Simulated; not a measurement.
Molecule: pyrimidine, C4H4N2, net charge 0, singlet state. 
Geometry from a B3LYP-D3(BJ)/def2-TZVP optimisation:
```
C
H 1 1.0812
C 1 1.3872 2 121.69
N 3 1.3327 1 122.14 2 -180.00
C 4 1.3317 3 116.11 1 0.00
N 5 1.3317 4 126.86 3 0.00
C 6 1.3327 5 116.11 4 0.00
H 5 1.0847 6 116.57 7 180.00
H 7 1.0850 6 116.65 5 180.00
H 3 1.0850 4 116.65 5 -180.00
```
Charge 0, spin multiplicity 1.
Unstable Hartree-Fock reference: c1cncnc1.

Property: enthalpy of formation at 298 K (from the atomisation energy, B3LYP-D3(BJ)/def2-TZVP harmonic zero-point and thermal terms from the program, and the atoms' enthalpies of formation in the G2/97 table; no spin-orbit terms, and no core term in the frozen-core levels), in kcal/mol. Valence correlation only, unless marked. Open shells are spin-unrestricted. Spin-orbit coupling is left out. No relativistic terms. The coupled-cluster limit lacks core correlation, which all-electron functionals hold. Basis-set limits of correlation are two-point, X^-3; Hartree-Fock from the larger set (for Q and 5 zeta extrapolated as (X+1)exp(-9√X)).

Measured: 46.8 kcal/mol (CRC Handbook, as tabulated in the package chemicals); it holds spin-orbit and relativistic effects, which these rows lack, and core correlation, which the frozen-core levels lack. This is an older compilation, not checked against later work.

```
level                                program  enthalpy of formation at 298 K (kcal/mol)  error against measurement
----------------------------  --------------  -----------------------------------------  -------------------------
HF/aug-cc-pVQZ                       unnamed                                      392.1                      345.3
HF/cc-pV5Z                           unnamed                                      391.8                      345.0
revPBE/def2-TZVPD                    unnamed                                       41.2                       -5.6
BHLYP-D3(BJ)/def2-TZVPD      unnamed + dftd3                                       85.2                       38.4
SCS-MP2/aug-cc-pVDZ                  unnamed                                      114.4                       67.6
CCSD/aug-cc-pVDZ                     unnamed                                      158.2                      111.4
CCSD(T)/CBS(cc-pVQZ,cc-pV5Z)         unnamed                                       49.8                        3.0
```
